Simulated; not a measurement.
Input file:

```yaml
crystal:
  periodic: [false, false, false]
  atoms:
    - {symbol: Si, position_ang: [0.000090, -0.000062, -0.043737]}
    - {symbol: H, position_ang: [1.415348, 0.014593, 0.409118]}
    - {symbol: H, position_ang: [-0.721058, 1.220018, 0.403029]}
    - {symbol: H, position_ang: [-0.696788, -1.232882, 0.406559]}
basis:
  gaussian: {orbitals: aug-cc-pVDZ}
total_charge: 1
correlation: {active_space: {ras: {orbitals: [3, 0, 46], electrons: 6, max_holes: 2, max_particles: 2}, fixed_orbitals: true}}
output: {forces: true}
```

```sh
$ dft run in.yaml --threads 1 --pin off --events-out ev --progress --plain --max-ram 2393MiB
```

The program prints:

```
529 factors; integrals over basis functions are off by at most 8.4e-4 eV
mean field evaluation 1: about -7899.4998 eV, gradient 9.1e0 eV
mean field evaluation 2: about -7899.4989 eV, gradient 9.1e0 eV
mean field evaluation 4: about -7899.9167 eV, gradient 3.3e-1 eV
mean field evaluation 8: about -7899.9175 eV, gradient 1.5e-5 eV
mean field -7899.91754375 eV, -290.3166149764 hartree, gradient 2.1e-6 eV, S^2 0.000000; 0 other end points of the search recorded, 0 dependent functions left out
reference -7899.91754375 eV, -290.3166149764 hartree; 8, 8 occupied and 46, 46 virtual orbitals, 529 factors
state -7902.94217111 eV, -290.4277679817 hartree
the calculation of the forces begins
Total energy: -7902.94217111 eV, -290.4277679817 hartree
Atom 0 at     0.000090    -0.000062    -0.043737 Å, force    -0.006600     0.004558     3.212575 eV/Å
Atom 1 at     1.415348     0.014593     0.409118 Å, force     0.314431     0.001571    -1.070220 eV/Å
Atom 2 at    -0.721058     1.220018     0.403029 Å, force    -0.156591     0.267328    -1.071567 eV/Å
Atom 3 at    -0.696788    -1.232882     0.406559 Å, force    -0.151240    -0.273457    -1.070788 eV/Å
Dipole moment:     0.000468    -0.000324    -0.228170 e Å
```

Natural occupations: 1.9647 1.9544 1.9544 0.0307 0.0195 0.0195 0.0115 0.0084 0.0084 0.0057 0.0057 0.0037 0.0027 0.0025 0.0025 0.0012 0.0008 0.0008 0.0006 0.0004 0.0004 0.0004 0.0003 0.0003.

Forces (eV/Å):
```
Si  -0.007  0.005  3.213
H    0.314  0.002 -1.070
H   -0.157  0.267 -1.072
H   -0.151 -0.273 -1.071
```

Ran on 1 thread of Intel Xeon Platinum 8488C, shared host: 2.2 s wall, 0.25 GiB peak host memory.
